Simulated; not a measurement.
Input for the program: R-PBE0/def2-TZVPP on C2H4O (SMILES CC=O), a point of a torsion scan.

Input:
```yaml
crystal:
  periodic: [false, false, false]
  atoms:
    - {symbol: C, position_ang: [-0.63382121, -0.04272250, -0.11702149]}
    - {symbol: C, position_ang: [0.81925256, 0.07280436, 0.21814902]}
    - {symbol: O, position_ang: [1.26793260, 0.26348933, 1.31182874]}
    - {symbol: H, position_ang: [-0.94325599, 0.88023336, -0.60682232]}
    - {symbol: H, position_ang: [-1.22623499, -0.17605545, 0.78457832]}
    - {symbol: H, position_ang: [-0.80042848, -0.86419584, -0.80893046]}
    - {symbol: H, position_ang: [1.48560775, -0.00992539, -0.66457280]}
basis:
  gaussian:
    orbitals: def2-TZVPP
hamiltonian:
  xc: {name: PBE0}
scf: {lower_state_search: off}
```

It printed:

```
WARN dft: RAYON_NUM_THREADS=1 ignored (pool sized by the plan → 1); use --threads N
Functional definition: PBE0
these checks for a lower state are left out or cut short: stability, starts, cluster_reference, orbital_swaps, neighbouring_geometries, increment
integrals: 0.04 GiB planned
747 factors; their error is unknown
mean field: 0.47 GiB planned
mean field evaluation 1: about -4177.3356 eV, gradient 5.2e1 eV
mean field evaluation 2: about -4173.6458 eV, gradient 6.9e1 eV
mean field evaluation 4: about -4182.7536 eV, gradient 2.6e0 eV
mean field evaluation 8: about -4182.7654 eV, gradient 5.3e-2 eV
mean field evaluation 16: about -4182.7654 eV, gradient 3.5e-6 eV
mean field -4182.76536367 eV, -153.7137919348 hartree, gradient 3.5e-6 eV, S^2 0.000000; 0 other end points of the search recorded, 0 dependent functions left out
reference -4182.76538775 eV, -153.7137928197 hartree; 12, 12 occupied and 137, 137 virtual orbitals, 747 factors
Total energy: -4182.76538775 eV, -153.7137928197 hartree
Checks for a lower state left out: stability, starts, cluster_reference, orbital_swaps, neighbouring_geometries, increment
```

The run converged.

Cost: around 1.8 core-seconds (rough).
